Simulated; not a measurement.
# CH4AlN: composite energy at a relaxed geometry, by script

A script is to give a composite energy at a relaxed geometry; the system is CH4AlN. SMILES: [CH2]1[NH][AlH]1.

All numbers are computed with an electronic-structure code through its Python package. The levels of theory stand in the script.

**1. Starting point**

Bond lengths: C1–N2 1.469 Å, C1–Al3 1.813 Å, N2–Al3 1.914 Å, C1–H4 1.055 Å, C1–H5 1.160 Å, N2–H6 1.064 Å, Al3–H7 1.654 Å. Angles: C1–N2–Al3 63.2°, C1–N2–H6 110.0°, Al3–N2–H6 105.5°, N2–C1–Al3 70.4°, N2–C1–H4 112.6°, N2–C1–H5 111.3°, Al3–C1–H4 118.9°, Al3–C1–H5 120.0°, H4–C1–H5 114.7°, C1–Al3–N2 46.3°, C1–Al3–H7 159.1°, N2–Al3–H7 154.2°.

The script holds or builds the structure itself.

**2. The script**

The input, composite_ch4aln.py:

```python
import dft as az
import numpy as np

GEOMETRY = '''
C    -0.59170   -0.07190   -0.53040
N    -0.58730    0.33180    0.88180
Al    0.97200   -0.57230    0.23930
H    -1.31620   -0.81020   -0.73920
H    -0.62290    0.85080   -1.23230
H    -0.30810    1.35520    0.96770
H     2.51550   -1.15140    0.36740
'''

system = az.Crystal.molecule()
for line in GEOMETRY.strip().splitlines():
    symbol, *xyz = line.split()
    system = system.atom(symbol, [float(v) for v in xyz])

job = (
    system.calculation()
    .basis(gaussian='def2-SVP')
    .functional('pbe0')
    .scf(lower_state_search='standard')
)
symbols = [site.symbol for site in system.cartesian_sites]
start = np.array([site.position_ang for site in system.cartesian_sites], dtype=float)
rep = job.relax(force_tolerance=0.01).run(threads=1).report
end = np.array(rep['positions_ang'])
print('final positions (A) and the move of each atom')
for symbol, xyz, old in zip(symbols, end, start):
    print(f'{symbol:2s} {xyz[0]:10.5f} {xyz[1]:10.5f} {xyz[2]:10.5f}   {np.linalg.norm(xyz - old):7.4f}')

minimum = az.Crystal.molecule()
for symbol, place in zip(symbols, end):
    minimum = minimum.atom(symbol, place.tolist())
at_minimum = minimum.calculation()
level = lambda method, basis: at_minimum.basis(gaussian=basis).correlation(method).run(threads=1).report
small, large, cluster = level('mp2', 'cc-pVDZ'), level('mp2', 'cc-pVTZ'), level('ccsd_t', 'cc-pVDZ')
corr = lambda each: (each['free_energy_ev'] - each['reference_energy_ev']) / 27.211386246
mp2_limit = (27 * corr(large) - 8 * corr(small)) / 19
pieces = {'HF / cc-pVTZ': large['reference_energy_ev'] / 27.211386246, 'MP2 correlation, DZ-TZ limit': mp2_limit, 'CCSD(T) - MP2 / cc-pVDZ': corr(cluster) - corr(small)}
for name, value in pieces.items():
    print(f'{name:32s} {value:14.6f} Ha')
print(f'{"sum":32s} {sum(pieces.values()):14.6f} Ha')
print('T1 diagnostic', round(cluster['correlation']['coupled_cluster']['t1_diagnostic'], 4))
```

**3. The calls as engine input**

The package turns the script's settings into the engine's input (first run):

```yaml
crystal:
  periodic: [false, false, false]
  atoms:
    - { symbol: C, position_ang: [-0.5917, -0.0719, -0.5304] }
    - { symbol: "N", position_ang: [-0.5873, 0.3318, 0.8818] }
    - { symbol: Al, position_ang: [0.972, -0.5723, 0.2393] }
    - { symbol: H, position_ang: [-1.3162, -0.8102, -0.7392] }
    - { symbol: H, position_ang: [-0.6229, 0.8508, -1.2323] }
    - { symbol: H, position_ang: [-0.3081, 1.3552, 0.9677] }
    - { symbol: H, position_ang: [2.5155, -1.1514, 0.3674] }
basis:
  gaussian:
    orbitals: def2-SVP
hamiltonian:
  xc: pbe0
scf:
  lower_state_search: standard
relax:
  f_tol: 0.01
```

**4. Running it**

Command:

```sh
> python composite_ch4aln.py
```

The log of the run:

```text
final positions (A) and the move of each atom
C    -0.58173   -0.02081   -0.61184    0.0967
N    -0.12965    0.51467    0.70961    0.5221
Al    1.10120   -0.57312    0.16232    0.1504
H    -1.48547   -0.65489   -0.59381    0.2719
H    -0.64945    0.71261   -1.43430    0.2462
H    -0.68936    1.17680    1.23040    0.4962
H     2.49576   -1.22326    0.49192    0.1451
HF / cc-pVTZ                        -336.545886 Ha
MP2 correlation, DZ-TZ limit          -0.497650 Ha
CCSD(T) - MP2 / cc-pVDZ               -0.043772 Ha
sum                                 -337.087309 Ha
T1 diagnostic 0.0189
```

Wall time 27 s (1 thread of Arm Neoverse V2, shared host); peak memory 0.29 GiB.

**5. Path of the relaxation of run 0**

The steps of the relaxation:

| step | E - E(step 1) (eV) | largest force component (eV/Å) |
| --- | --- | --- |
| 1 | 0.0000 | 3.0393 |
| 2 | -0.4604 | 1.5909 |
| 3 | -0.6253 | 0.6519 |
| 4 | -0.7804 | 0.8244 |
| 5 | -0.7485 | 2.7798 |
| 6 | -0.8644 | 0.4409 |
| 7 | -0.9151 | 0.1680 |
| 8 | -0.9292 | 0.0209 |
| 9 | -0.9289 | 0.0624 |
| 10 | -0.9293 | 0.0120 |
| 11 | -0.9293 | 0.0060 |

Step 1 is the start. Steps 5, 9 were tried and not accepted.

Before: Bond lengths: C1–N2 1.469 Å, C1–Al3 1.813 Å, N2–Al3 1.914 Å, C1–H4 1.055 Å, C1–H5 1.160 Å, N2–H6 1.064 Å, Al3–H7 1.654 Å. Angles: C1–N2–Al3 63.2°, C1–N2–H6 110.0°, Al3–N2–H6 105.5°, N2–C1–Al3 70.4°, N2–C1–H4 112.6°, N2–C1–H5 111.3°, Al3–C1–H4 118.9°, Al3–C1–H5 120.0°, H4–C1–H5 114.7°, C1–Al3–N2 46.3°, C1–Al3–H7 159.1°, N2–Al3–H7 154.2°.

After: Bond lengths: C1–N2 1.496 Å, C1–Al3 1.933 Å, N2–Al3 1.731 Å, C1–H4 1.104 Å, C1–H5 1.104 Å, N2–H6 1.011 Å, Al3–H7 1.574 Å. Angles: C1–N2–Al3 73.2°, C1–N2–H6 121.5°, Al3–N2–H6 165.3°, N2–C1–Al3 59.0°, N2–C1–H4 116.0°, N2–C1–H5 116.0°, Al3–C1–H4 122.8°, Al3–C1–H5 122.8°, H4–C1–H5 110.1°, C1–Al3–N2 47.8°, C1–Al3–H7 166.8°, N2–Al3–H7 145.4°.

Run 0 is this relaxation; the runs after it count from 1.

**6. The runs side by side**

The 3 runs, in the order started:

| run | basis | method | energy (eV) | iterations in all | CPU time (s) |
| --- | --- | --- | --- | --- | --- |
| 1 | cc-pVDZ | mp2 | -9166.8396 | 11 | 0.47 |
| 2 | cc-pVTZ | mp2 | -9170.4432 | 11 | 2 |
| 3 | cc-pVDZ | ccsd_t | -9168.0307 | 17 | 1.5 |

**7. Results**

| quantity | value |
| --- | --- |
| T1 diagnostic | 0.0189 |
| composite energy | -337.087309 Ha |
| runs compared | 3 |

What this shows: All 3 runs converged (11 to 17 cycles). A T1 diagnostic under about 0.02 supports a single-reference treatment, as here. Run 0: After 8 moves the largest shift is 0.522 Å, of atom 2 (N). Reading the output:
- The sum leaves out core correlation, relativity, the Hartree-Fock basis error and zero-point energy; a DZ-TZ extrapolation is rough.
- Inner cores stay frozen, so this is valence correlation.
- For Al to Cl the sets with a tight d function, cc-pV(X+d)Z, are usual.
